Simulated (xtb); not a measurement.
**GFN2-xTB run of C3H4FP (SMILES C=C/P=C/F)**

Aim: the energy change on altering one bond length of C3H4FP at GFN2-xTB, from 2 runs. 

Program for the calculation: xtb 6.7.1.

6 further runs of the same task are left out: 6 set aside as unsound or not needed.

### 1 Starting point

The species is C3H4FP (9 atoms), meant as a singlet with charge 0. SMILES: `C=C/P=C/F`. The shape is that of a GFN2-xTB optimisation. This is one conformer, not always the lowest.

Bond lengths: C1–C2 1.327 Å, C2–P3 1.809 Å, P3–C4 1.676 Å, C4–F5 1.342 Å, C1–H6 1.077 Å, C1–H7 1.078 Å, C2–H8 1.084 Å, C4–H9 1.085 Å. Angles: C1–C2–P3 122.1°, C2–P3–C4 97.4°, P3–C4–F5 121.2°, C1–C2–H8 120.6°, P3–C2–H8 117.3°, C2–C1–H6 121.7°, C2–C1–H7 122.0°, P3–C4–H9 127.5°, F5–C4–H9 111.3°, H6–C1–H7 116.3°.

### 2 Energy and gradient at GFN2-xTB

Contents of input.xyz:

```xyz
9
C3H4FP
C      1.26751000    -1.19858000    -0.82519000
C      0.40467000    -0.50780000    -0.09067000
P     -0.36338000     1.01675000    -0.68948000
C     -1.28844000     1.34080000     0.67000000
F     -2.08166000     2.42177000     0.72979000
H      1.55010000    -0.88156000    -1.81516000
H      1.72402000    -2.10670000    -0.46583000
H      0.13330000    -0.84354000     0.90322000
H     -1.34613000     0.75886000     1.58333000
```

Started as:

```bash
$ xtb input.xyz --grad --chrg 0 -u 0 > out.txt
```

Output, shortened:

```text
* xtb version 6.7.1
[...]
          :  # basis functions                  30          :
[...]
          :  # electrons                        28          :
[...]
          :  Hamiltonian                  GFN2-xTB          :
[...]
          :  net charge                          0          :
          :  unpaired electrons                  0          :
[...]
   *** convergence criteria satisfied after 11 iterations ***
[...]
         ::                     SUMMARY                     ::
         :::::::::::::::::::::::::::::::::::::::::::::::::::::
         :: total energy             -15.627104113202 Eh    ::
         :: gradient norm              0.000559624270 Eh/a0 ::
         :: HOMO-LUMO gap              2.760119864019 eV    ::
         ::.................................................::
         :: SCC energy               -15.803908197808 Eh    ::
         :: -> isotropic ES            0.011006266359 Eh    ::
         :: -> anisotropic ES         -0.001271314430 Eh    ::
         :: -> anisotropic XC          0.004763943872 Eh    ::
         :: -> dispersion             -0.005185324756 Eh    ::
         :: repulsion energy           0.176804084606 Eh    ::
         :: add. restraining           0.000000000000 Eh    ::
         :: total charge              -0.000000000000 e     ::
         :::::::::::::::::::::::::::::::::::::::::::::::::::::
[...]
        14        2.0000           -0.3900624             -10.6141 (HOMO)
        15                         -0.2886298              -7.8540 (LUMO)
[...]
     #   Z          covCN         q      C6AA      α(0)
     1   6          2.933    -0.077    29.920     8.971
     2   6          2.833    -0.051    29.260     8.864
     3  15          2.012     0.045   177.048    25.133
     4   6          2.638     0.084    26.105     8.358
     5   9          0.840    -0.208    11.310     3.973
     6   1          0.926     0.055     2.256     2.349
     7   1          0.926     0.048     2.347     2.396
     8   1          0.926     0.047     2.355     2.400
     9   1          0.926     0.056     2.249     2.345
[...]
     #   Z sym  total        # sym  WBO       # sym  WBO       # sym  WBO
 ---------------------------------------------------------------------------
     1   6      3.991 --     2      1.922     6      0.975     7      0.973
     2   6      3.986 --     1      1.922     3      1.084     8      0.953
     3  15      3.113 --     4      1.820     2      1.084     5      0.109
     4   6      3.856 --     3      1.820     5      0.995     9      0.951
     5   9      1.141 --     4      0.995     3      0.109
     6   1      0.997 --     1      0.975
     7   1      0.997 --     1      0.973
     8   1      0.998 --     2      0.953
     9   1      0.997 --     4      0.951
 ---------------------------------------------------------------------------
[...]
molecular dipole:
                 x           y           z       tot (Debye)
 q only:        0.544      -0.704      -0.094
   full:        0.520      -0.917       0.246       2.752
molecular quadrupole (traceless):
[...]
          | TOTAL ENERGY              -15.627104113202 Eh   |
          | GRADIENT NORM               0.000559624270 Eh/α |
          | HOMO-LUMO GAP               2.760119864019 eV   |
           -------------------------------------------------
[...]
```

Standard error:

```text
normal termination of xtb
```

Run time: 0.037 s. Hardware: 1 thread of Arm Neoverse N1, shared host.

### 3 The distorted shape at the same level

Contents of input.inp:

```
$chrg 0
$spin 0
$end
```

Contents of input.xyz:

```xyz
9

C      1.40319600    -1.03070800    -1.32214000
C      0.54035600    -0.33992800    -0.58762000
P     -0.22769400     1.18462200    -1.18643000
C     -1.15275400     1.50867200     0.17305000
F     -1.94597400     2.58964200     0.23284000
H      1.68578600    -0.71368800    -2.31211000
H      1.85970600    -1.93882800    -0.96278000
H      0.13330000    -0.84354000     0.90322000
H     -1.21044400     0.92673200     1.08638000
```

Started as:

```bash
$ xtb input.xyz --grad --json --gfn 2 --input input.inp --parallel 1 > xtb.out 2> xtb.err
```

Output, shortened:

```text
* xtb version 6.7.1
[...]
          :  # basis functions                  30          :
[...]
          :  # electrons                        28          :
[...]
          :  Hamiltonian                  GFN2-xTB          :
[...]
          :  net charge                          0          :
          :  unpaired electrons                  0          :
[...]
   *** convergence criteria satisfied after 11 iterations ***
[...]
         ::                     SUMMARY                     ::
         :::::::::::::::::::::::::::::::::::::::::::::::::::::
         :: total energy             -15.563094781015 Eh    ::
         :: gradient norm              0.094045777670 Eh/a0 ::
         :: HOMO-LUMO gap              2.753327612139 eV    ::
         ::.................................................::
         :: SCC energy               -15.722562166559 Eh    ::
         :: -> isotropic ES            0.010811221143 Eh    ::
         :: -> anisotropic ES         -0.000874373856 Eh    ::
         :: -> anisotropic XC          0.006307900643 Eh    ::
         :: -> dispersion             -0.005790414356 Eh    ::
         :: repulsion energy           0.159467385544 Eh    ::
         :: add. restraining           0.000000000000 Eh    ::
         :: total charge              -0.000000000000 e     ::
         :::::::::::::::::::::::::::::::::::::::::::::::::::::
[...]
        14        2.0000           -0.3922879             -10.6747 (HOMO)
        15                         -0.2911050              -7.9214 (LUMO)
[...]
     #   Z          covCN         q      C6AA      α(0)
     1   6          2.933    -0.077    29.931     8.972
     2   6          1.973    -0.017    31.510     9.065
     3  15          2.012     0.058   176.443    25.090
     4   6          2.638     0.086    26.067     8.352
     5   9          0.840    -0.205    11.280     3.968
     6   1          0.926     0.071     2.078     2.254
     7   1          0.926     0.057     2.229     2.335
     8   1          0.065    -0.040     9.584     5.659
     9   1          0.926     0.067     2.120     2.277
[...]
          | TOTAL ENERGY              -15.563094781015 Eh   |
          | GRADIENT NORM               0.094045777670 Eh/α |
          | HOMO-LUMO GAP               2.753327612139 eV   |
           -------------------------------------------------
[...]
```

Standard error:

```text
normal termination of xtb
```

It took 0.036 s on 1 thread of Arm Neoverse N1, shared host.

### 4 Summary of results

At GFN2-xTB:

```
                                                         quantity          value
                                        first shape: total energy   -15.62710 Eh
                                       first shape: dipole moment         2.75 D
                                         first shape: HOMO energy      -10.61 eV
                                         first shape: LUMO energy       -7.85 eV
                                       first shape: HOMO–LUMO gap        2.76 eV
                                   first shape: dispersion energy  -13.61 kJ/mol
                            first shape: largest force on an atom     0.017 eV/Å
                      first shape: mean polarisability (D4 model)     64.8 bohr³
                                    distorted shape: total energy   -15.56309 Eh
                                   distorted shape: dipole moment         2.48 D
                                     distorted shape: HOMO energy      -10.67 eV
                                     distorted shape: LUMO energy       -7.92 eV
                                   distorted shape: HOMO–LUMO gap        2.75 eV
                               distorted shape: dispersion energy  -15.20 kJ/mol
                        distorted shape: largest force on an atom     3.923 eV/Å
                  distorted shape: mean polarisability (D4 model)     68.0 bohr³
energy change with the C2–H8 bond stretched from 1.084 to 1.625 Å       1.742 eV
```

**Reading.** With the C2–H8 bond stretched from 1.084 to 1.625 Å the energy rises by 1.74 eV (168 kJ/mol).
